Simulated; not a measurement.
# A job on PN (phosphorous nitride)

Aim: energy and forces of PN (phosphorous nitride).

The calculation is run with an electronic-structure code.

**1. Starting point**

The species is PN (2 atoms), meant as a singlet with charge 0. As SMILES, `N#P`. Geometry: the measured bond length.

Bond lengths: N1–P2 1.491 Å.

**2. The input as written**

run.yaml reads:

```yaml
crystal:
  periodic: [false, false, false]
  atoms:
    - {symbol: "N", position_ang: [0.000000, 0.000000, 0.000000]}
    - {symbol: P, position_ang: [0.000000, 0.000000, 1.490866]}
basis:
  gaussian: {orbitals: def2-mTZVPP, symmetry_tolerance_ang: 0.05}
accuracy: low
magnetization: {spin_polarized: false, initial_magnetization: 0}
scf: {max_iter: 60}
output: {forces: true}
hamiltonian: {xc: {name: revPBE, exx: 0.1}, pseudopotentials: {relativity: none}}
```

The run is started by

```bash
$ dft run run.yaml --threads 1 --pin off --max-ram 2610MiB --events-out events.jsonl --progress --plain --runs-dir runs
```

Log:

```text
Error: invalid value for `basis.gaussian`: such a run doesn't read scf.max_iter; remove what it names
```

It took 0.02 s on 1 thread of Arm Neoverse V1, shared host.

**3. Reading the log**

The program refused the input.

The telling line is `Error: invalid value for 'basis.gaussian': such a run doesn't read scf.max_iter; remove what it names`. 
